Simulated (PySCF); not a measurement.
A run for PySCF: R-M06-2X/def2-TZVPPD on hydrogen isocyanide (SMILES [C-]#[NH+]).

```python
from pyscf import gto, dft

mol = gto.M(
    atom='''
    C    -0.21658715    0.39363787   -1.13054421
    N    -0.11584127    0.33019047    0.02627859
    H    -0.02787827    0.27470161    1.03611601
    ''',
    basis='def2-tzvppd',
    charge=0, spin=0, verbose=4, max_memory=1800)
mf = dft.RKS(mol, xc='m062x').density_fit(auxbasis='def2-universal-jkfit')
mf.grids.level = 4
mf.conv_tol = 1e-9
mf.max_cycle = 150
mf.kernel()
mf.dip_moment()
```

Q: What total energy does the run end on?

A: -93.4042 hartree.
